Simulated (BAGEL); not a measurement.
# C3H3N (E-propargylimine) at RI-MP2/def2-SVPD (density fitting with cc-pvqz-jkfit)

What is the energy change on altering one bond length of C3H3N (E-propargylimine) at RI-MP2/def2-SVPD (density fitting with cc-pvqz-jkfit)? 

The results are computed with BAGEL 1.2.2.

1 further run of the same task is left out (set aside as unsound or not needed).

### Step 1. The structure to begin with

C3H3N has 7 atoms, charge 0, and is taken as a singlet. SMILES: `[H]/N=C/C#C`. Geometry: relaxed at PBE0-D4/def2-TZVP.

Bond lengths: N2–C3 1.269 Å, C3–C4 1.429 Å, C4–C5 1.201 Å, H1–N2 1.019 Å, C3–H6 1.096 Å, C5–H7 1.065 Å. Angles: N2–C3–C4 121.8°, C3–C4–C5 176.6°, N2–C3–H6 123.7°, C4–C3–H6 114.5°, H1–N2–C3 110.0°, C4–C5–H7 178.7°.

### Step 2. A single-point energy at RI-MP2/def2-SVPD (density fitting with cc-pvqz-jkfit)

Input file input.json:

```json
{ "bagel" : [

{
  "title" : "molecule",
  "basis" : "def2-svpd.json",
  "df_basis" : "cc-pvqz-jkfit",
  "angstrom" : true,
  "geometry" : [
    { "atom" : "H", "xyz" : [       0.841710,      -2.014980,       1.203370 ] },
    { "atom" : "N", "xyz" : [       0.102900,      -1.529480,       0.695820 ] },
    { "atom" : "C", "xyz" : [       0.496610,      -0.371020,       0.360310 ] },
    { "atom" : "C", "xyz" : [      -0.343680,       0.528040,      -0.365300 ] },
    { "atom" : "C", "xyz" : [      -0.996310,       1.332180,      -0.974190 ] },
    { "atom" : "H", "xyz" : [       1.491240,       0.025700,       0.594490 ] },
    { "atom" : "H", "xyz" : [      -1.592480,       2.029580,      -1.514510 ] }
  ]
},

{
  "title" : "hf"
},

{
  "title" : "mp2",
  "ncore" : 4
}

]}
```

The basis set def2-SVPD is read from a file made from the Basis Set Exchange's data (not shown).

Started as:

```console
$ BAGEL_NUM_THREADS=1 BAGEL input.json > input.out
```

The log of the run:

```text
* using 1 threads per process

  ===============================================================
  ===============================================================

  *** Geometry ***

  { "atom" : "H", "xyz" : [      1.590601,     -3.807760,      2.274040 ] },
  { "atom" : "N", "xyz" : [      0.194453,     -2.890298,      1.314909 ] },
  { "atom" : "C", "xyz" : [      0.938457,     -0.701126,      0.680887 ] },
  { "atom" : "C", "xyz" : [     -0.649461,      0.997851,     -0.690317 ] },
  { "atom" : "C", "xyz" : [     -1.882753,      2.517455,     -1.840952 ] },
  { "atom" : "H", "xyz" : [      2.818035,      0.048566,      1.123423 ] },
  { "atom" : "H", "xyz" : [     -3.009351,      3.835350,     -2.862009 ] },

  Number of auxiliary basis functions:      577

  Since a DF basis is specified, we compute 2- and 3-index integrals:
    o Being stored without compression. Storage requirement is 0.050 GB

  Number of basis functions:      104
  Number of electrons      :       28

    * METHOD: MOLECULE                             0.33

  *** RHF ***

  === Nuclear Repulsion ===
    90.4536800953

      * DIIS with orbital gradients will be used.

  === RHF iteration (def2-svpd.json) ===
      0       -169.43748376          0.01519076           0.08
      1       -169.54348313          0.00950122           0.08
      2       -169.58026748          0.00195400           0.08
      3       -169.58263416          0.00067270           0.08
      4       -169.58289003          0.00019244           0.08
      5       -169.58292595          0.00011711           0.08
      6       -169.58293855          0.00005718           0.08
      7       -169.58294371          0.00001663           0.08
      8       -169.58294412          0.00000909           0.08
      9       -169.58294422          0.00000586           0.08
     10       -169.58294428          0.00000242           0.08
     11       -169.58294429          0.00000110           0.08
     12       -169.58294429          0.00000057           0.08
     13       -169.58294429          0.00000019           0.08
     14       -169.58294429          0.00000006           0.08
     15       -169.58294429          0.00000003           0.08
     16       -169.58294429          0.00000001           0.08
     17       -169.58294429          0.00000001           0.08
    * SCF iteration converged.

    * Permanent dipole moment:
           (   -0.646749,    -0.529519,    -0.036125) a.u.

    * METHOD: HF                                   1.66

  *** RHF ***

  === Nuclear Repulsion ===
    90.4536800953

      * DIIS with orbital gradients will be used.

  === RHF iteration (def2-svpd.json) ===
      0       -169.58294429          0.00000001           0.08
    * SCF iteration converged.

    * Permanent dipole moment:
           (   -0.646749,    -0.529519,    -0.036125) a.u.

  === DF-MP2 calculation ===

    * freezing 4 orbitals
    * 3-index integral transformation done
    * assembly done

      MP2 correlation energy:   -0.5642063452      0.08

      MP2 total energy:       -170.1471506360

    * METHOD: MP2                                  0.26

  ===============================================================
```

Run time: 2.4 s. Hardware: 1 thread of Arm Neoverse V2, shared host.

### Step 3. The distorted shape at the same level

Input file calc.json:

```json
{ "bagel" : [

{
  "title" : "molecule",
  "basis" : "def2-svpd.json",
  "df_basis" : "cc-pvqz-jkfit",
  "angstrom" : true,
  "geometry" : [
    { "atom" : "H", "xyz" : [    0.931145,   -2.119601,    1.284426 ] },
    { "atom" : "N", "xyz" : [    0.192335,   -1.634101,    0.776876 ] },
    { "atom" : "C", "xyz" : [    0.586045,   -0.475641,    0.441366 ] },
    { "atom" : "C", "xyz" : [   -0.254245,    0.423419,   -0.284244 ] },
    { "atom" : "C", "xyz" : [   -0.906875,    1.227559,   -0.893134 ] },
    { "atom" : "H", "xyz" : [    1.580675,   -0.078921,    0.675546 ] },
    { "atom" : "H", "xyz" : [   -1.592480,    2.029580,   -1.514510 ] }
  ]
},
{ "title" : "hf" },
{ "title" : "mp2", "ncore" : 4 }

]}
```

The basis set def2-SVPD is read from a file made from the Basis Set Exchange's data (not shown).

Started as:

```console
$ BAGEL_NUM_THREADS=1 BAGEL calc.json > calc.out
```

The log of the run:

```text
* using 1 threads per process

  ===============================================================
  ===============================================================

  *** Geometry ***

  { "atom" : "H", "xyz" : [      1.759609,     -4.005465,      2.427213 ] },
  { "atom" : "N", "xyz" : [      0.363460,     -3.088003,      1.468083 ] },
  { "atom" : "C", "xyz" : [      1.107465,     -0.898831,      0.834061 ] },
  { "atom" : "C", "xyz" : [     -0.480453,      0.800146,     -0.537143 ] },
  { "atom" : "C", "xyz" : [     -1.713745,      2.319750,     -1.687779 ] },
  { "atom" : "H", "xyz" : [      2.987043,     -0.149139,      1.276597 ] },
  { "atom" : "H", "xyz" : [     -3.009351,      3.835350,     -2.862009 ] },

  Number of auxiliary basis functions:      577

  Since a DF basis is specified, we compute 2- and 3-index integrals:
    o Being stored without compression. Storage requirement is 0.050 GB

  Number of basis functions:      104
  Number of electrons      :       28

    * METHOD: MOLECULE                             0.34

  *** RHF ***

  === Nuclear Repulsion ===
    89.9023631895

      * DIIS with orbital gradients will be used.

  === RHF iteration (def2-svpd.json) ===
      0       -169.41596580          0.01536217           0.09
      1       -169.52639234          0.00965411           0.09
      2       -169.56485014          0.00189582           0.09
      3       -169.56728887          0.00065126           0.09
      4       -169.56754956          0.00017593           0.09
      5       -169.56759080          0.00010434           0.09
      6       -169.56759962          0.00006003           0.09
      7       -169.56760438          0.00001607           0.09
      8       -169.56760483          0.00000808           0.09
      9       -169.56760493          0.00000517           0.09
     10       -169.56760498          0.00000224           0.09
     11       -169.56760499          0.00000097           0.08
     12       -169.56760499          0.00000048           0.09
     13       -169.56760499          0.00000022           0.09
     14       -169.56760499          0.00000006           0.09
     15       -169.56760499          0.00000003           0.09
     16       -169.56760499          0.00000002           0.08
     17       -169.56760499          0.00000001           0.08
    * SCF iteration converged.

    * Permanent dipole moment:
           (   -0.604648,    -0.580916,     0.002950) a.u.

    * METHOD: HF                                   1.75

  *** RHF ***

  === Nuclear Repulsion ===
    89.9023631895

      * DIIS with orbital gradients will be used.

  === RHF iteration (def2-svpd.json) ===
      0       -169.56760499          0.00000001           0.08
    * SCF iteration converged.

    * Permanent dipole moment:
           (   -0.604648,    -0.580917,     0.002950) a.u.

  === DF-MP2 calculation ===

    * freezing 4 orbitals
    * 3-index integral transformation done
    * assembly done

      MP2 correlation energy:   -0.5665384076      0.07

      MP2 total energy:       -170.1341433950

    * METHOD: MP2                                  0.26

  ===============================================================
```

Run time: 2.5 s. Hardware: 1 thread of Arm Neoverse V2, shared host.

### Step 4. Summary of results

Level: RI-MP2/def2-SVPD (density fitting with cc-pvqz-jkfit), 4 core orbitals frozen.

```
                                                         quantity          value
                                        first shape: total energy  -170.14715 Eh
         first shape: correlation energy (4 core orbitals frozen)     -564.2 mEh
                                    distorted shape: total energy  -170.13414 Eh
     distorted shape: correlation energy (4 core orbitals frozen)     -566.5 mEh
energy change with the C5–H7 bond stretched from 1.065 to 1.224 Å       0.354 eV
```

In words: With the C5–H7 bond stretched from 1.065 to 1.224 Å the energy rises by 0.35 eV (8.2 kcal/mol). The first shape isn't relaxed at this level, so the change isn't measured from a minimum.
